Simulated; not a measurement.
## Solid chlorine: band gap by level of theory

No measured band gap is given here.

```csv
level (code),value (eV),cell (Å³/atom)
LDA,[?],29.31
PBE,2.48 (direct),29.31
PBE-D3(BJ),2.19,27.15
PBE-D4,2.19,27.02
r²SCAN,[?],29.31
r²SCAN-D4,2.62,26.59
B3LYP (VWN-RPA form),4.39 (direct),29.31
HSE06,[?],29.31
PBE0,4.90 (direct),29.31
G0W0@PBEsol,5.15 ± 0.003,29.31
G0W0@PBEsol+SOC,5.14 ± 0.003,29.31
```

Task: Complete the blanks.

Result: 
- LDA, value (eV): 2.31 (direct)
- r²SCAN, value (eV): 2.86 (direct)
- HSE06, value (eV): 4.12 (direct)

Computed values are for a static lattice.  A ± on a computed value is a rough bar: the spread of its extrapolation, a floor set from checks against published values, or a statistical error. PBE-D3(BJ), PBE-D4, r²SCAN-D4: the gap is read on the k mesh or supercell of the run alone and can be too large. G0W0@PBEsol, G0W0@PBEsol+SOC: a quasiparticle level at a band edge is in doubt. Values are at the measured cell (atoms relaxed with PBEsol); PBE-D3(BJ) at the level's own equilibrium cell; PBE-D4 at the level's own equilibrium cell; r²SCAN-D4 at the level's own relaxed cell. Cutoffs and k meshes differ between the levels. The program's density-functional and Hartree–Fock values are scalar-relativistic unless marked +SOC, with PAW data made under PBE.
